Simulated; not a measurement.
Input file:

```yaml
crystal:
  periodic: [false, false, false]
  atoms:
    - {symbol: In, position_ang: [-0.023394, 0.000000, 0.000000]}
    - {symbol: H, position_ang: [1.332434, 0.000000, -0.967103]}
    - {symbol: H, position_ang: [1.332434, 0.000000, 0.967103]}
basis:
  gaussian: {orbitals: def2-TZVPP}
total_charge: 1
magnetization: {spin_polarized: true, initial_magnetization: 0}
hamiltonian: {xc: {name: PBE}}
correlation: {method: rpa, electrons: outside_noble_gas}
```

```sh
$ dft run in.yaml --threads 1 --pin off --events-out ev --progress --plain --max-ram 2393MiB
```

Log:

```
639 factors; integrals over basis functions are off by at most 3.4e-4 eV
mean field evaluation 1: about -5189.4026 eV, gradient 3.0e1 eV
mean field evaluation 2: about -5189.3962 eV, gradient 3.0e1 eV
mean field evaluation 4: about -5194.4349 eV, gradient 4.6e0 eV
mean field evaluation 8: about -5194.5540 eV, gradient 6.0e-1 eV
mean field evaluation 16: about -5194.5580 eV, gradient 7.2e-3 eV
mean field evaluation 32: about -5193.4987 eV, gradient 1.7e1 eV
mean field evaluation 64: about -5194.5720 eV, gradient 4.2e0 eV
mean field evaluation 96: about -5194.6610 eV, gradient 1.0e0 eV
mean field evaluation 128: about -5194.7524 eV, gradient 1.9e0 eV
mean field evaluation 160: about -5191.3097 eV, gradient 3.2e0 eV
mean field -5194.91727175 eV, -190.9096884955 hartree, gradient 1.0e-6 eV, S^2 0.795610; 15 other end points of the search recorded, 0 dependent functions left out
9 core orbitals not correlated: weight in the atoms' cores, before any rotation towards them, 0.990 or more for the frozen orbitals, at most 0.007 for the correlated occupied ones
reference -5169.09355735 eV, -189.9606844951 hartree; 2, 2 occupied and 67, 67 virtual orbitals, 639 factors
Total energy: -5172.78844175 eV, -190.0964689924 hartree
```

Ran on 1 thread of AMD EPYC 9R45, shared host: 3.9 s wall, 0.16 GiB peak host memory.
